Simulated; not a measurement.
The input, for the program:

```yaml
crystal:
  periodic: [false, false, false]
  atoms:
    - {symbol: B, position_ang: [0.000000, 0.000000, 1.133575]}
    - {symbol: Si, position_ang: [0.000000, 0.000000, -0.671725]}
    - {symbol: P, position_ang: [0.000000, 0.000000, -2.772825]}
    - {symbol: H, position_ang: [0.000000, 0.000000, 2.310975]}
basis:
  gaussian: {orbitals: cc-pVDZ}
magnetization: {spin_polarized: false, initial_magnetization: 5}
correlation: {method: bccd, electrons: valence}
```

```sh
$ dft run in.yaml --threads 1 --pin off --events-out ev --progress --plain --max-ram 2393MiB
```

The program prints:

```
554 factors; integrals over basis functions are off by at most 1.2e-3 eV
mean field evaluation 1: about -17813.5427 eV, gradient 1.1e1 eV
mean field evaluation 2: about -17813.5993 eV, gradient 1.1e1 eV
mean field evaluation 4: about -17814.9320 eV, gradient 1.9e0 eV
mean field evaluation 8: about -17814.9755 eV, gradient 2.3e-1 eV
mean field evaluation 16: about -17814.9765 eV, gradient 2.7e-6 eV
mean field evaluation 32: about -17814.5803 eV, gradient 6.9e0 eV
mean field evaluation 64: about -17814.5362 eV, gradient 6.0e-1 eV
mean field evaluation 96: about -17814.9912 eV, gradient 1.8e-1 eV
mean field evaluation 128: about -17811.9560 eV, gradient 6.1e0 eV
mean field evaluation 160: about -17814.5156 eV, gradient 1.2e0 eV
...
mean field -17814.99455897 eV, -654.6889746053 hartree, gradient 9.3e-6 eV, S^2 8.750000; 17 other end points of the search recorded, 0 dependent functions left out
...
mean field evaluation 864: about -17815.1613 eV, gradient 1.9e0 eV
determinant -17814.99455897 eV, -654.6889746053 hartree, with singles and doubles -17821.86424323 eV, -654.9414308453 hartree
determinant -17814.97653553 eV, -654.6883122559 hartree, with singles and doubles -17821.93465195 eV, -654.9440183179 hartree
determinant -17814.54415669 eV, -654.6724226267 hartree, with singles and doubles -17821.39714762 eV, -654.9242653982 hartree
determinant -17812.72269960 eV, -654.6054853131 hartree, with singles and doubles -17819.91274173 eV, -654.8697144877 hartree
determinant -17812.70263010 eV, -654.6047477728 hartree, with singles and doubles -17819.97746434 eV, -654.8720930000 hartree
determinant -17812.28785718 eV, -654.5895051491 hartree, with singles and doubles -17819.40787540 eV, -654.8511609926 hartree
determinant -17811.96429440 eV, -654.5776144362 hartree, with singles and doubles -17819.08528754 eV, -654.8393061074 hartree
determinant -17811.84455181 eV, -654.5732139772 hartree, with singles and doubles -17818.56408975 eV, -654.8201524418 hartree
determinant -17814.99455897 eV, -654.6889746053 hartree, with singles and doubles -17821.92073868 eV, -654.9435070147 hartree
determinant -17814.97653553 eV, -654.6883122559 hartree, with singles and doubles -17821.93473923 eV, -654.9440215256 hartree
determinant -17814.54415669 eV, -654.6724226267 hartree, with singles and doubles -17821.39796777 eV, -654.9242955382 hartree
mean field evaluation 896: about -17814.8965 eV, gradient 3.9e-1 eV
11 core orbitals not correlated: weight in the atoms' cores, before any rotation towards them, 1.000 or more for the frozen orbitals, at most 0.000 for the correlated occupied ones
reference -17814.97653553 eV, -654.6883122559 hartree; 9, 4 occupied and 35, 40 virtual orbitals, 554 factors
second order -5.69300073 eV of doubles, -0.11468552 eV of singles
cycle   1  -6.95585802 eV  change    2.3e-3 eV  update   8.9e-3
cycle   2  -6.95385712 eV  change    2.0e-3 eV  update   2.3e-3
cycle   3  -6.95273985 eV  change    1.1e-3 eV  update   1.1e-3
cycle   4  -6.95241192 eV  change    3.3e-4 eV  update   3.9e-4
cycle   5  -6.95251567 eV  change   -1.0e-4 eV  update   1.7e-4
cycle   6  -6.95252598 eV  change   -1.0e-5 eV  update   7.5e-5
cycle   7  -6.95252204 eV  change    3.9e-6 eV  update   2.3e-5
cycle   8  -6.95252391 eV  change   -1.9e-6 eV  update   8.4e-6
Total energy: -17821.92905944 eV, -654.9438127971 hartree
```

Ran on 1 thread of Intel Xeon 6975P-C, shared host: 8.5 s wall, 0.18 GiB peak host memory.
